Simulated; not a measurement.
The gradient vanishes at this geometry of SiH2.

```xyz
3

Si    -0.0043    -0.0058     0.7222
H     -0.0370    -1.0890    -0.3701
H      0.0412     1.0948    -0.3521
```
Charge 0, spin multiplicity 1.

Task: Minimum or saddle, according to PBE/def2-TZVP, unrestricted?

Result: Minimum. Vibrational wavenumbers (cm⁻¹): 975, 1974, 1980. No other multiplicity that converged ends lower. At this point <S²> = 0.00.
